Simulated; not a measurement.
Gas-phase reaction in SMILES: CC(N)=O + 4 [H][H] (H2) → 2 C (CH4) + N (NH3) + O (H2O)

Wanted: energy of full hydrogenation (electronic), in kcal/mol. Set-up: valence correlation only; dispersion terms only where a functional's name holds one; six Cartesian d functions in 6-31G* and its kin unless marked 5d; non-relativistic; no spin-orbit coupling. CBS(X,Y): correlation extrapolated as X^-3; Hartree-Fock from the larger set. [CCSD(T)-MP2]/basis is that difference in the basis named. First-principles rows: single points at B3LYP-D3(BJ) geometries.

```tsv
species	coefficient	E at B3LYP/6-31G*, Eh	E at PBE/def2-TZVPD, Eh
CC(N)=O	-1	-209.21197	-209.05834
[H][H] (H2)	-4	-1.17549	-1.16589
C (CH4)	+2	-40.51834	-40.46301
N (NH3)	+1	-56.54778	-56.51037
O (H2O)	+1	-76.40884	-76.38111
```

Coupled cluster is a level with limits of its own, used here on species with T1 under 0.025 (0.045 for open shells) and stable references: RI-MP2/CBS(aug-cc-pVTZ,aug-cc-pVQZ)+[CCSD(T)-MP2]/aug-cc-pVTZ. Value to compare with, RI-MP2/CBS(aug-cc-pVTZ,aug-cc-pVQZ)+[CCSD(T)-MP2]/aug-cc-pVTZ: -65.7 kcal/mol. 1 Eh = 627.5095 kcal/mol.

Problem. Compute it at each level from the table, and compare with RI-MP2/CBS(aug-cc-pVTZ,aug-cc-pVQZ)+[CCSD(T)-MP2]/aug-cc-pVTZ.

Solution. 
- B3LYP/6-31G*: the sum of coefficient times E is -0.07937 Eh, or -49.81 kcal/mol. Result: -49.8 kcal/mol. Its difference against RI-MP2/CBS(aug-cc-pVTZ,aug-cc-pVQZ)+[CCSD(T)-MP2]/aug-cc-pVTZ is 15.9 kcal/mol.
- PBE/def2-TZVPD: the sum of coefficient times E is -0.09560 Eh, or -59.99 kcal/mol. Result: -60.0 kcal/mol. Its difference against RI-MP2/CBS(aug-cc-pVTZ,aug-cc-pVQZ)+[CCSD(T)-MP2]/aug-cc-pVTZ is 5.7 kcal/mol.
